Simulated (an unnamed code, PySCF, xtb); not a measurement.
Noncovalent pair: H2S (SMILES S) (first 3 atoms) with H2S (SMILES S); geometry from B3LYP-D3(BJ)/def2-TZVP.
(charge 0, multiplicity 1):
```xyz
6

S     -0.53155    -0.17018    -0.04666
H      0.13574     0.98160    -0.22418
H      0.51172    -0.91038    -0.45543
S      1.08796    -0.44541     3.65564
H      0.43414    -0.35369     2.48101
H      0.00742    -0.92324     4.29279
```

Monomers are frozen at their geometry in the pair; levels with a basis set take the counterpoise correction.

Cores are frozen in the correlated methods. CBS(a, b) extrapolates the correlation energy as X⁻³ and adds the Hartree–Fock energy of set b.

Programs: unnamed code; PySCF for the dispersion terms; xtb for the GFN methods. Each number belongs to the level named beside it.

Q: Estimate the interaction energy that GFN-FF returns for this input.

A: -9 kJ/mol
